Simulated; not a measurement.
Rock-salt SrSe, treated with r²SCAN+rVV10 (PAW).

Settings: plane-wave cutoff 560 eV, 10×10×10 k mesh, Fermi–Dirac smearing 0.01 eV, scalar-relativistic PAW data made under PBE.

Properties against volume:

```
V (Å³/atom)  P (GPa)  direct gap at Γ (eV)  smallest gap on the k mesh (eV)
-----------  -------  --------------------  -------------------------------
28.571          3.30                 3.999                            2.449
29.179          2.08                 3.884                            2.501
29.787          0.99                 3.774                            2.548
30.395          0.00                 3.669                            2.592
31.003         -0.89                 3.568                            2.633
31.611         -1.68                 3.472                            2.670
32.218         -2.40                 3.379                            2.705
```

The fundamental gap (2.59 eV at the equilibrium volume, with added k points) lies elsewhere than Γ–Γ.

Spin–orbit coupling is not included.
